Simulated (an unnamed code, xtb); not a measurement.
**A geometry optimisation of C3H6Cl with r2SCAN-D4/def2-SVP**

The starting geometry of this gas-phase doublet has its atoms placed at random.

```xyz
10

C     0.3671    2.2165    0.1868
C    -0.4684   -0.5915   -0.9207
C    -1.2085   -1.4684    0.9040
Cl    1.2566    0.5983    0.1298
H    -0.5265    1.7170   -0.9281
H    -0.5843    2.0631    0.5925
H    -0.4974   -0.5022   -1.9789
H     1.9728    0.7571   -0.8721
H     0.1819    0.2599   -0.5810
H     2.1957   -0.6665    0.7638
```

Problem. Guess where an optimisation with r2SCAN-D4/def2-SVP ends from this start.

Solution. It loosens into C2H3Cl + CH3, which stay close as a complex. Distances that change by over a tenth: Cl4–H8 (1.24 → 1.46 Å). Contacts that open: C1–Cl4 (1.85 → 3.01 Å), C2–H9 (1.12 → 3.16 Å), Cl4–H9 (1.33 → 2.84 Å). Contacts that close: C1–H5 (1.51 → 1.09 Å), C1–H9 (2.11 → 1.09 Å), C2–C3 (2.16 → 1.23 Å), Cl4–H10 (1.70 → 1.29 Å).

The energy falls by 14.61 eV over 41 steps:

| step | E − E(last) (eV) |
| --- | --- |
| 1 | 14.609 |
| 5 | 4.068 |
| 10 | 2.606 |
| 14 | 2.472 |
| 19 | 2.279 |
| 23 | 1.643 |
| 28 | 0.247 |
| 32 | 0.009 |
| 37 | 0.000 |
| 41 | 0.000 |

Final geometry (Å):

```yaml
atoms:
  - { symbol: C, position_ang: [-0.3042, 2.3498, -0.4897] }
  - { symbol: C, position_ang: [-0.9705, -1.7820, -0.7802] }
  - { symbol: C, position_ang: [0.0586, -1.2496, -0.3638] }
  - { symbol: Cl, position_ang: [1.6558, 0.1990, 0.2847] }
  - { symbol: H, position_ang: [0.2218, 2.8713, -1.2918] }
  - { symbol: H, position_ang: [-0.4807, 2.8629, 0.4576] }
  - { symbol: H, position_ang: [-1.8491, -2.2929, -1.1361] }
  - { symbol: H, position_ang: [2.8087, 0.9577, 0.7513] }
  - { symbol: H, position_ang: [-0.7458, 1.3659, -0.6719] }
  - { symbol: H, position_ang: [2.2945, -0.8988, 0.5361] }
```

From the same start GFN2-xTB ends elsewhere, in pieces: C3H3Cl + H2 + H.

From so rough a start the end depends on the optimiser's path, so another program may land elsewhere. No frequencies were run, so the end isn't proven a minimum. Open shells are spin-unrestricted. Run with the unnamed code, 6.3 min on 2 threads of Arm Neoverse V2, on a shared host.
